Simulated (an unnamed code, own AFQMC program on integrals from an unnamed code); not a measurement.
Atomization energy of CH4AlFS, singlet

```xyz
8

C    -0.1457    1.3582   -0.1836
Al    0.3244   -0.4962    0.1050
F     1.9003   -0.9409    0.4312
S    -1.1144   -2.1322    0.0294
H    -1.2287    1.4959   -0.3256
H     0.1704    1.9792    0.6703
H     0.3675    1.7537   -1.0755
H    -0.1816   -3.0748    0.2931
```

Atoms in their ground-state spins without spin–orbit coupling (mostly on UHF) minus the molecule (RHF), without zero-point energy. The geometry is a stationary point, not shown to be a minimum.

Basis def2-TZVP. Noble-gas cores (and the filled d shells of Ga–Kr and In–Xe) are frozen. The unnamed code and our own AFQMC program on the same integrals; the CISD trial comes from CCSD amplitudes, and released means the phaseless constraint is let go. ± is one standard error of the sampling. The errors of all members are added in quadrature.

No full CI on the walks' own integrals is used here. The released AFQMC energy serves as the reference, which it does only where one determinant dominates, the energy is flat over the last release times and near the phaseless one (40 meV or 2 meV an electron, half that with transition metals). On small molecules, where full CI could be run and the noise was under 10 meV, such values lay within 10 meV of it in 19 cases of 20, a flattering rate, since the rule was set on those same cases; what remains of the bias isn't in the error bar. Each member takes its own surest rung, up to full CI.

The best estimate is CCSD(T) at the basis-set limit (CBS: def2-TZVPP and def2-QZVPP, with their diffuse functions for anions and beside diffuse sets, CCSD(T) itself extrapolated) plus the step from CCSD(T) to AFQMC with the constraint released in def2-TZVP. Rows without CBS are in def2-TZVP; B2PLYP and the wave-function rows carry a basis error of their own. Core correlation and relativity beyond core potentials are missing, and ± holds the sampling alone.

Cautions: CH₄AlFS (singlet): the released value is read at 0.90 1/Eh with a noise of 16 meV, more than in the cases checked (meV from the phaseless value at times in 1/Eh: -2 ± 12 at 0.21, 0 ± 13 at 0.42, -8 ± 15 at 0.63, 12 ± 16 at 0.90).

Best estimate: 2897.7 ± 1.5 kJ/mol.

```json
{"level": "HF", "atomization energy (kJ/mol)": "2165.4", "error against the best estimate (kJ/mol)": "-732.4 ± 1.5"}
{"level": "MP2", "atomization energy (kJ/mol)": "2834.0", "error against the best estimate (kJ/mol)": "-63.8 ± 1.5"}
{"level": "CCSD", "atomization energy (kJ/mol)": "2745.8", "error against the best estimate (kJ/mol)": "-151.9 ± 1.5"}
{"level": "CCSD(T)", "atomization energy (kJ/mol)": "2782.4", "error against the best estimate (kJ/mol)": "-115.4 ± 1.5"}
{"level": "ph-AFQMC/CISD", "atomization energy (kJ/mol)": "2785.5 ± 1.0", "error against the best estimate (kJ/mol)": "-112.2 ± 1.8"}
{"level": "released AFQMC", "atomization energy (kJ/mol)": "2782.7 ± 1.6", "error against the best estimate (kJ/mol)": "-115.1"}
{"level": "HF/CBS", "atomization energy (kJ/mol)": "2176.1", "error against the best estimate (kJ/mol)": "-721.7 ± 1.5"}
{"level": "MP2/CBS", "atomization energy (kJ/mol)": "2949.0", "error against the best estimate (kJ/mol)": "51.3 ± 1.5"}
{"level": "CCSD(T)/CBS", "atomization energy (kJ/mol)": "2898.0", "error against the best estimate (kJ/mol)": "0.2 ± 1.5"}
{"level": "PBE", "atomization energy (kJ/mol)": "2891.4", "error against the best estimate (kJ/mol)": "-6.3 ± 1.5"}
{"level": "r2SCAN", "atomization energy (kJ/mol)": "2891.8", "error against the best estimate (kJ/mol)": "-5.9 ± 1.5"}
{"level": "PBE0", "atomization energy (kJ/mol)": "2851.4", "error against the best estimate (kJ/mol)": "-46.4 ± 1.5"}
{"level": "B3LYP", "atomization energy (kJ/mol)": "2840.9", "error against the best estimate (kJ/mol)": "-56.9 ± 1.5"}
{"level": "wB97M-V", "atomization energy (kJ/mol)": "2889.7", "error against the best estimate (kJ/mol)": "-8.1 ± 1.5"}
{"level": "B2PLYP", "atomization energy (kJ/mol)": "2836.0", "error against the best estimate (kJ/mol)": "-61.7 ± 1.5"}
```

Correlation beyond CCSD(T) changes it by less than twice the noise. Going to the basis-set limit adds 115.6 kJ/mol at CCSD(T). The perturbative (T) step is worth +36.6 kJ/mol. The functionals spread over 55.8 kJ/mol; r2SCAN and PBE come nearest and B2PLYP is 61.7 kJ/mol too low.

Best estimates are given only where the step beyond CCSD(T) is under 0.3 eV and no member's determinant is very poor (T1 over 0.05, or 0.07 for open shells, ⟨S²⟩ too high by 0.3, two states mixed), so the hardest cases are missing from such tables.

The functionals ran in a triple-zeta set and keep a basis error of their own, a few kJ/mol for each bond in atomization energies and more for double hybrids, so close places among them and the extrapolated levels can swap.

Each member of a difference takes its own highest rung, so a best estimate needn't equal the limit plus the step of one row. Released energies are given only where the last usable release times agree within the noise; a slower fall can still hide under it.

Run times (inputs of 8 atoms), on AMD EPYC 7R13 (Zen 3): PBE/def2-TZVP in the unnamed code, 4.1 s on one thread; CCSD(T)/def2-TZVP in the unnamed code, 4.4 s on one NVIDIA H100 GPU, with one thread; B3LYP/def2-TZVP in the unnamed code, 6 s on one thread; B2PLYP/def2-TZVP in the unnamed code, 7.5 s on one thread; wB97M-V/def2-TZVP in the unnamed code, 18 s on one thread. The times give a sense of scale, and aren't a controlled comparison. The hosts and some GPUs were shared, so the times are rough. The unnamed code was a development build.
